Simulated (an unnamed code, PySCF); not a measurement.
HF/3-21G against CCSD(T) for disilane. Each level is taken at its own relaxed geometries (PySCF for HF/3-21G; the unnamed code for the rest; where no basis is named, def2-TZVP; correlated levels with the program's default frozen cores; DFT functionals carry a dispersion term only where D3 is named; B3LYP without a tag has the VWN-RPA local term).

The structure compared is the lowest at CCSD(T) among those that both levels reach and that pass the checks made (modes over 15 cm⁻¹, clear bonding, no singlet with degenerate open orbitals and, where defined, T1 under 0.022 for singlets or 0.03 for open shells and <S²> within 0.1 of the pure value). Its geometry at HF/3-21G:

```xyz
8

Si    -1.1854     0.1163    -0.0169
Si     1.1854    -0.1162     0.0167
H     -1.7743    -0.8234    -1.0089
H     -1.5548     1.5082    -0.3911
H     -1.7450    -0.1873     1.3280
H      1.5544    -1.5070     0.3954
H      1.7746     0.8264     1.0057
H      1.7451     0.1829    -1.3290
```
Charge 0, spin multiplicity 1.

```json
[
 {"quantity": "mean Si–H bond of the singlet (Å)", "HF/3-21G": "1.488", "B3LYP/6-31G*": "1.489", "LDA/6-31G*": "1.502", "r2SCANh": "1.484", "CAM-B3LYP": "1.480", "MP2": "1.480", "CCSD(T)": "?"},
 {"quantity": "mean Si–Si bond of the singlet (Å)", "HF/3-21G": "2.382", "B3LYP/6-31G*": "2.350", "LDA/6-31G*": "2.324", "r2SCANh": "2.337", "CAM-B3LYP": "2.337", "MP2": "2.347", "CCSD(T)": "?"},
 {"quantity": "highest mode of the singlet (cm⁻¹)", "HF/3-21G": "2284", "B3LYP/6-31G*": "2250", "LDA/6-31G*": "2189", "r2SCANh": "2242", "CAM-B3LYP": "2256", "MP2": "2295", "CCSD(T)": "?"},
 {"quantity": "harmonic zero-point energy of the singlet (kcal/mol)", "HF/3-21G": "31.84", "B3LYP/6-31G*": "30.92", "LDA/6-31G*": "29.62", "r2SCANh": "30.74", "CAM-B3LYP": "31.11", "MP2": "31.53", "CCSD(T)": "?"}
]
```

Problem. Estimate the withheld CCSD(T) values from the levels shown.

Solution. 
- mean Si–H bond of the singlet (Å), CCSD(T): 1.484
- mean Si–Si bond of the singlet (Å), CCSD(T): 2.349
- highest mode of the singlet (cm⁻¹), CCSD(T): 2255
- harmonic zero-point energy of the singlet (kcal/mol), CCSD(T): 31.01

HF/3-21G − CCSD(T): mean Si–H bond of the singlet (Å) +0.004; mean Si–Si bond of the singlet (Å) +0.034; highest mode of the singlet (cm⁻¹) +30; harmonic zero-point energy of the singlet (kcal/mol) +0.83.

Singlets are restricted at HF/3-21G, MP2, CCSD(T). Singlets are unrestricted at B3LYP/6-31G*, LDA/6-31G*, r2SCANh, CAM-B3LYP. CCSD(T) started from a stationary point reached with r2SCANh/def2-TZVP; MP2 started from a stationary point reached with r2SCANh/def2-TZVP. Only some starts were tried; other isomers or loose complexes may lie lower. Multiplicity 3 is left out (loose pieces at CCSD(T)). Multiplicity 5 is left out (a mode under 15 cm⁻¹ at HF/3-21G). Modes are matched by rank, not by symmetry. 

CCSD(T) is a level with limits of its own, so these are differences from it and not errors. Differences are taken before rounding.
Bonds are judged by distance (1.2 times the sum of covalent radii, 1.32 for bridging hydrogen, 1.5 where pieces are held stiffly; atoms across a flat four-ring of two O, N, S or halogen bridges, and doubly bridged s-block atoms, are not joined).
